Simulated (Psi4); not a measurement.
# SiHF (SMILES F[SiH]) at HF/6-311+G(d,p)

What is the vertical ionisation energy of SiHF at HF/6-311+G**? 

The results are computed with Psi4 1.11.

### 1 Starting point

SiHF has 3 atoms, charge 0, and is taken as a singlet. SMILES: `F[SiH]`. The coordinates come from a PBE0-D4/def2-TZVP relaxation.

Bond lengths: F1–Si2 1.612 Å, Si2–H3 1.541 Å. Angles: F1–Si2–H3 96.3°.

### 2 The energy at HF/6-311+G(d,p)

Contents of input.in:

```
memory 1600 mb

molecule geom {
  F     -1.090200     0.024400    -0.602300
  Si     0.186800     0.629400     0.173800
  H      0.892400    -0.718600     0.415300
  symmetry c1
}

set globals {
  basis 6-311+G**
  puream true
  scf_type pk
}

result, w = energy("hf", return_wfn=True)
print_variables()
```

Started as:

```
$ psi4 input.in input.out -n 1
```

input.out:

```text
[...]
  Running in c1 symmetry.
[...]
  Nuclear repulsion =   48.194575348987868
[...]
  Multiplicity = 1
[...]
  Nalpha       = 12
  Nbeta        = 12
[...]
    Number of basis functions: 58
[...]
   @RHF iter   1:  -388.94715426514546   -7.24806e-01   5.84396e-03 ADIIS/DIIS
[...]
   @RHF iter   7:  -388.98369624207760   -6.16188e-08   8.97531e-07 DIIS
[...]
    Orbital Energies [Eh]
    ---------------------
    Doubly Occupied:
       1A    -68.845992     2A    -26.292460     3A     -6.186659
       4A     -4.290088     5A     -4.289306     6A     -4.287233
       7A     -1.592512     8A     -0.761536     9A     -0.675272
      10A     -0.659031    11A     -0.568215    12A     -0.354588
[...]
  @RHF Final Energy:  -388.98369624207760
   => Energetics <=
    Nuclear Repulsion Energy =             48.1945753489878683
    One-Electron Energy =                -636.7507219194602612
    Two-Electron Energy =                 199.5724503283947797
    Total Energy =                       -388.9836962420775990
[...]
 Multipole Moments:
 ------------------------------------------------------------------------------------
     Multipole            Electronic (a.u.)      Nuclear  (a.u.)        Total (a.u.)
 ------------------------------------------------------------------------------------
 L = 1.  Multiply by 2.5417464519 to convert [e a0] to [Debye]
 Dipole X            :         -1.5438337            2.1060013            0.5621676
 Dipole Y            :          0.7860606           -0.6919729            0.0940876
 Dipole Z            :         -0.0000000            0.0000000           -0.0000000
 Magnitude           :                                                    0.5699867
[...]
```

Wall time 1.6 s (1 thread of Intel Xeon at 2.60GHz (Ice Lake), shared host); peak memory 0.21 GiB.

### 3 The doublet cation at the same level

Contents of fhsi.in:

```
memory 1.6 GB

molecule {
  1 2
  F     -1.090200     0.024400    -0.602300
  Si     0.186800     0.629400     0.173800
  H      0.892400    -0.718600     0.415300
  units angstrom
  symmetry c1
}

set basis 6-311+G**
set reference uhf
set puream true
set scf_type pk
set maxiter 100

e_tot, wfn = energy('hf', return_wfn=True)
```

Started as:

```
$ psi4 -n 1 fhsi.in fhsi.out
```

fhsi.out:

```text
[...]
  Running in c1 symmetry.
[...]
  Nuclear repulsion =   48.194575348987868
[...]
  Multiplicity = 2
[...]
  Nalpha       = 12
  Nbeta        = 11
[...]
    Number of basis functions: 58
[...]
   @UHF iter   1:  -388.58562351999831   -3.63275e-01   6.31288e-03 DIIS/ADIIS
[...]
   @UHF iter  10:  -388.65797332901826   -2.27487e-08   5.65963e-07 DIIS
[...]
   @S^2 Observed:                7.754931357E-01
[...]
    Orbital Energies [Eh]
    ---------------------
    Alpha Occupied:
       1A    -69.204666     2A    -26.561280     3A     -6.540862
       4A     -4.648607     5A     -4.642112     6A     -4.640045
       7A     -1.854786     8A     -1.041483     9A     -0.943510
      10A     -0.912525    11A     -0.879078    12A     -0.726853
    Alpha Virtual:
      13A     -0.259850    14A     -0.158353    15A     -0.103414
      16A     -0.075337    17A     -0.066746    18A     -0.059322
      19A     -0.024545    20A      0.123397    21A      0.138550
      22A      0.153540    23A      0.166574    24A      0.169010
      25A      0.201386    26A      0.244222    27A      0.293601
[...]
  @UHF Final Energy:  -388.65797332901826
   => Energetics <=
    Nuclear Repulsion Energy =             48.1945753489878683
    One-Electron Energy =                -629.4313376213985975
    Two-Electron Energy =                 192.5787889433924533
    Total Energy =                       -388.6579733290182617
  UHF NO Occupations:
  HONO-2 :   10  A 1.9995992
  HONO-1 :   11  A 1.9876606
  HONO-0 :   12  A 1.0000000
  LUNO+0 :   13  A 0.0123394
  LUNO+1 :   14  A 0.0004008
[...]
 Multipole Moments:
 ------------------------------------------------------------------------------------
     Multipole            Electronic (a.u.)      Nuclear  (a.u.)        Total (a.u.)
 ------------------------------------------------------------------------------------
 L = 1.  Multiply by 2.5417464519 to convert [e a0] to [Debye]
 Dipole X            :         -0.2203447            2.1060013            1.8856566
 Dipole Y            :          1.3905544           -0.6919729            0.6985815
 Dipole Z            :          0.0000000            0.0000000            0.0000000
 Magnitude           :                                                    2.0108995
[...]
```

Wall time 1.8 s (1 thread of Intel Xeon at 2.60GHz (Ice Lake), shared host); peak memory 0.21 GiB.

### 4 Summary of results

At HF/6-311+G**:

```
                                          quantity          value
                        singlet SiHF: total energy  -388.98370 Eh
                       singlet SiHF: dipole moment         1.45 D
                         singlet SiHF: HOMO energy       -9.65 eV
                         singlet SiHF: LUMO energy        0.16 eV
                       singlet SiHF: HOMO–LUMO gap        9.81 eV
                      doublet cation: total energy  -388.65797 Eh
doublet cation: HOMO energy (highest over α and β)      -19.78 eV
 doublet cation: LUMO energy (lowest over α and β)       -8.17 eV
                              doublet cation: ⟨S²⟩          0.775
vertical ionisation energy (to the doublet cation)       8.863 eV
```

**Reading.** The vertical ionisation energy comes to 8.86 eV (855 kJ/mol). −ε(HOMO) before ionisation, 9.65 eV, is 0.79 eV above this ionisation energy.
